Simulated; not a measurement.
Born–Oppenheimer molecular dynamics of FH₆PSi (9 atoms, charge 0, multiplicity 1). It starts at the highest image of a converged band. Of that band: The profile has 3 maxima (images 2, 5, 9) with wells between them (images 3, 8): this band takes more than one step, which may be the mechanism or a detour left from its start path. A structure lower than the last end lies on the path between it and the top, so the climb from that side starts below the end, which may itself be a saddle point or a shallow side well. Neighbouring images differ by up to 1.9 eV, so the band resolves the path poorly. A vibrational analysis at the climbing image gives one clearly imaginary mode, 959i cm⁻¹: a first-order saddle point.

The calculation used RKS PBE-D4/def2-SVP.

```json
{"ensemble": "NVE (velocity Verlet)", "time step": "0.5 fs", "steps asked": "200", "starting velocities drawn for": "300 K", "seed": "10046"}
```

First frame:

```xyz
9
Properties=species:S:1:pos:R:3
Si -0.213 0.047 -0.075
H 0.066 -0.514 1.563
F 1.446 -0.050 -0.098
H -0.419 1.522 -0.163
H -0.557 -1.006 -1.077
P -2.660 -0.068 0.568
H -2.775 -1.394 1.124
H -2.690 0.572 1.861
H -0.900 -0.421 1.387
```

Q: How far do the bonds stretch over the last three quarters of this one trajectory? (Pairs bonded in most of those frames.)

A: 
```csv
bond,mean (Å),spread (Å),shortest,longest
Si1–H2,1.523,0.068,1.41,1.62
Si1–F3,1.650,0.028,1.60,1.69
Si1–H4,1.505,0.012,1.48,1.53
Si1–H5,1.505,0.024,1.47,1.54
P6–H7,1.449,0.016,1.42,1.47
P6–H8,1.453,0.055,1.37,1.53
P6–H9,1.479,0.118,1.29,1.65
```

Mean temperature of the second half: 2133 K. The conserved energy stayed within 0.29 meV per atom of its start (net change -0.19 meV per atom), so the integration is sound. The kinetic energy rose, since the run started high on the potential surface and went downhill. It ends in pieces (FH3Si + H3P), so much of that is their flight and rotation, not heat. A run of 0.1 ps of so small a system gives no equilibrium averages. The orbitals stay closed-shell, which can raise the energy where a bond breaks towards radicals; this wasn't checked here.

Time of the run: 6.3 min on 1 thread of Arm Neoverse V1, with other jobs on the host, peak memory 0.16 GiB.
